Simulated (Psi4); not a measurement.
# BNH4 (SMILES BN) at HF/def2-SVP (Cholesky decomposition, cholesky tolerance 1e-05, sweep point 7)

What is the vertical singlet–triplet gap of BNH4 at HF/def2-SVP (Cholesky decomposition, cholesky tolerance 1e-05, sweep point 7)? 

Program for the calculation: Psi4 1.11.

2 further runs of the same task are left out: 2 set aside as unsound or not needed.

### 1 Starting point

The species is BNH4 (6 atoms), meant as a singlet with charge 0. SMILES: `BN`. The coordinates come from a PBE0-D4/def2-TZVP relaxation.

Bond lengths: B1–N2 1.385 Å, B1–H3 1.197 Å, B1–H4 1.197 Å, N2–H5 1.006 Å, N2–H6 1.006 Å. Angles: B1–N2–H5 123.2°, B1–N2–H6 123.2°, N2–B1–H3 119.0°, N2–B1–H4 119.0°, H5–N2–H6 113.5°, H3–B1–H4 122.0°.

### 2 The energy at HF/def2-SVP (Cholesky decomposition, cholesky tolerance 1e-05, sweep point 7)

Contents of bh4n.py:

```python
import psi4

psi4.set_memory('1600 MB')
psi4.set_num_threads(1)
psi4.set_output_file('bh4n.out', False)

m = psi4.geometry("""
0 1
B     -0.24226289    -1.28425787    -0.04837699
N      0.27608899     1.28010048     0.02040904
H      0.42670016    -2.58514534     1.67713194
H     -1.34548500    -2.13293388    -1.83152256
H     -0.22979070     2.48253321    -1.36211459
H      1.19430691     2.11913888     1.45754576
units au
symmetry c1
""")

psi4.set_options(dict(basis='def2-SVP', puream=True, scf_type='cd', cholesky_tolerance=1e-05))

e = psi4.energy("scf", molecule=m)
print(f'total energy {e:.8f} hartree = {e * 27.211386:.5f} eV')
```

Started as:

```console
$ python bh4n.py
```

bh4n.out:

```text
[...]
  Running in c1 symmetry.
[...]
  Nuclear repulsion =   32.316093054913715
[...]
  Multiplicity = 1
[...]
  Nalpha       = 8
  Nbeta        = 8
[...]
    Number of basis functions: 48
[...]
   @RHF iter   1:   -81.36944337583478   -6.92812e-01   7.43353e-03 ADIIS/DIIS
[...]
   @RHF iter   8:   -81.43461607950960   -5.13040e-09   2.33514e-07 DIIS
[...]
    Orbital Energies [Eh]
    ---------------------
    Doubly Occupied:
       1A    -15.557770     2A     -7.589237     3A     -1.145133
       4A     -0.712166     5A     -0.683597     6A     -0.550141
       7A     -0.459663     8A     -0.439206
[...]
  @RHF Final Energy:   -81.43461607950960
   => Energetics <=
    Nuclear Repulsion Energy =             32.3160930549137149
    One-Electron Energy =                -173.2275910820451656
    Two-Electron Energy =                  59.4768819476218553
    Total Energy =                        -81.4346160795095955
[...]
 Multipole Moments:
 ------------------------------------------------------------------------------------
     Multipole            Electronic (a.u.)      Nuclear  (a.u.)        Total (a.u.)
 ------------------------------------------------------------------------------------
 L = 1.  Multiply by 2.5417464519 to convert [e a0] to [Debye]
 Dipole X            :          0.0682521            0.0811556            0.1494077
 Dipole Y            :          0.3381199            0.4016450            0.7397649
 Dipole Z            :          0.0090960            0.0107185            0.0198145
 Magnitude           :                                                    0.7549618
[...]
```

The script printed:

```text
total energy -81.43461608 hartree = -2215.94877 eV
```

Run time: 1.3 s. Hardware: 1 thread of Intel Xeon 6975P-C (Granite Rapids), shared host; peak memory 0.19 GiB.

### 3 The triplet, same level

Contents of calc.py:

```python
import psi4

psi4.set_memory('1600 MB')
psi4.set_num_threads(1)
psi4.set_output_file('run.log', False)

geom = psi4.geometry("""
0 3
B     -0.24226289    -1.28425787    -0.04837699
N      0.27608899     1.28010048     0.02040904
H      0.42670016    -2.58514534     1.67713194
H     -1.34548500    -2.13293388    -1.83152256
H     -0.22979070     2.48253321    -1.36211459
H      1.19430691     2.11913888     1.45754576
units bohr
symmetry c1
""")

psi4.set_options(dict(basis='def2-SVP', reference='uhf', puream=True, scf_type='cd', cholesky_tolerance=1e-05, maxiter=150))

result, w = psi4.energy("scf", return_wfn=True)
print('E =', round(result, 9))
for k, v in sorted(psi4.core.scalar_variables().items()):
    print(f'{k:45s} {v:18.10f}')
```

Started as:

```console
$ python calc.py
```

run.log:

```text
[...]
  Running in c1 symmetry.
[...]
  Nuclear repulsion =   32.316093054913715
[...]
  Multiplicity = 3
[...]
  Nalpha       = 9
  Nbeta        = 7
[...]
    Number of basis functions: 48
[...]
   @UHF iter   1:   -81.07135803176857   -3.94726e-01   8.51571e-03 ADIIS/DIIS
[...]
   @UHF iter  10:   -81.16750488306971   -7.26084e-09   3.17212e-07 DIIS
[...]
   @S^2 Observed:                2.020339874E+00
[...]
    Orbital Energies [Eh]
    ---------------------
    Alpha Occupied:
       1A    -15.518915     2A     -7.592096     3A     -1.133982
       4A     -0.775385     5A     -0.686481     6A     -0.597109
       7A     -0.574166     8A     -0.470765     9A     -0.180019
    Alpha Virtual:
      10A      0.183207    11A      0.235132    12A      0.244160
      13A      0.296509    14A      0.310984    15A      0.326524
      16A      0.409362    17A      0.461904    18A      0.739840
      19A      0.779627    20A      0.787626    21A      0.824287
      22A      0.995101    23A      1.048121    24A      1.054523
      25A      1.080318    26A      1.145701    27A      1.261837
[...]
  @UHF Final Energy:   -81.16750488306971
   => Energetics <=
    Nuclear Repulsion Energy =             32.3160930549137149
    One-Electron Energy =                -173.0579615606597486
    Two-Electron Energy =                  59.5743636226763158
    Total Energy =                        -81.1675048830697108
  UHF NO Occupations:
  HONO-2 :    7  A 1.9919797
  HONO-1 :    8  A 1.0000000
[...]
 Multipole Moments:
 ------------------------------------------------------------------------------------
     Multipole            Electronic (a.u.)      Nuclear  (a.u.)        Total (a.u.)
 ------------------------------------------------------------------------------------
 L = 1.  Multiply by 2.5417464519 to convert [e a0] to [Debye]
 Dipole X            :         -0.0232494            0.0811556            0.0579062
 Dipole Y            :         -0.1159678            0.4016450            0.2856772
 Dipole Z            :         -0.0027818            0.0107185            0.0079366
 Magnitude           :                                                    0.2915949
[...]
```

The script printed:

```text
E = -81.167504883
CURRENT ENERGY                                    -81.1675048831
CURRENT REFERENCE ENERGY                          -81.1675048831
DD SOLVATION ENERGY                                 0.0000000000
HF KINETIC ENERGY                                  81.0766077083
HF POTENTIAL ENERGY                              -162.2441125914
HF TOTAL ENERGY                                   -81.1675048831
HF VIRIAL RATIO                                     2.0011211270
NUCLEAR REPULSION ENERGY                           32.3160930549
ONE-ELECTRON ENERGY                              -173.0579615607
PCM POLARIZATION ENERGY                             0.0000000000
PE ENERGY                                           0.0000000000
SCF ITERATION ENERGY                              -81.1675048831
SCF ITERATIONS                                     10.0000000000
SCF TOTAL ENERGY                                  -81.1675048831
TWO-ELECTRON ENERGY                                59.5743636227
```

Run time: 1.4 s. Hardware: 1 thread of Intel Xeon 6975P-C (Granite Rapids), shared host; peak memory 0.19 GiB.

### 4 Outcome

At HF/def2-SVP (Cholesky decomposition, cholesky tolerance 1e-05, sweep point 7):

| quantity | value |
| --- | --- |
| singlet: total energy | -81.43462 Eh |
| singlet: dipole moment | 1.92 D |
| singlet: HOMO energy | -11.95 eV |
| singlet: LUMO energy | 4.16 eV |
| singlet: HOMO–LUMO gap | 16.11 eV |
| triplet: total energy | -81.16750 Eh |
| triplet: dipole moment | 0.74 D |
| triplet: HOMO energy (highest over α and β) | -4.90 eV |
| triplet: LUMO energy (lowest over α and β) | -2.51 eV |
| triplet: ⟨S²⟩ | 2.020 |
| vertical energy of the triplet above the singlet | 7.268 eV |

**Reading.** At this shape the triplet lies 7.27 eV (168 kcal/mol) above the singlet.
